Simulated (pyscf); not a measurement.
Elementary routes open to F–SnH(Cl)–Cl in the gas phase (singlet surface):
A. hydrogen chloride (HCl) + F–Sn:–Cl [singlet] (Cl–Sn, H–Sn broken; Cl–H formed)
B. Cl–Sn:–Cl [singlet] + hydrogen fluoride (HF) (F–Sn, H–Sn broken; F–H formed)

PySCF, gas phase, ωB97X-D3(BJ)/def2-SVP geometries. Correlated levels are frozen-core, on RHF or UHF. ΔMP2 is the change of the MP2 total energy from the triple- to the quadruple-zeta basis.

**Question.** Rank the routes by free-energy barrier at 1200 K, lowest first, for CCSD(T)/def2-TZVPP + ΔMP2(QZVPP) energies (ideal gas, 1 atm, RRHO with modes under 100 cm⁻¹ raised to 100, one conformer, R ln 2 for chiral ones without a mode under 150 cm⁻¹).

**Answer.** A (43.4 kcal/mol), B (44.1 kcal/mol)

Route A has the lower barrier at this level, but by only 0.6 kcal/mol, too little to settle which route is faster. The most stable products are those of B (ΔG = -35.1 kcal/mol), so whether the kinetic and the thermodynamic product differ stays open. At 298 K A still has the lower computed barrier. A: On the product side the descent ends in a complex (not fully relaxed), 6.0 kcal/mol under the separated species and 41.8 kcal/mol under the saddle at ωB97X-D3(BJ)/def2-TZVP. B: On the product side the descent ends in a complex (not fully relaxed), 5.0 kcal/mol under the separated species and 47.5 kcal/mol under the saddle at ωB97X-D3(BJ)/def2-TZVP. Only these routes are compared; each barrier is that of the saddle found, and lower ones may exist. The CCSD(T) − MP2 part came from the unnamed code, without density fitting, on the same reference. The frozen core leaves the outer d or s,p core shells of the metals and heavy elements correlated in the MP2 and CC values, and def2-TZVPP describes them poorly, which can shift differences by a few kcal/mol. Elements past Kr carry the def2 core potentials, without spin-orbit coupling.
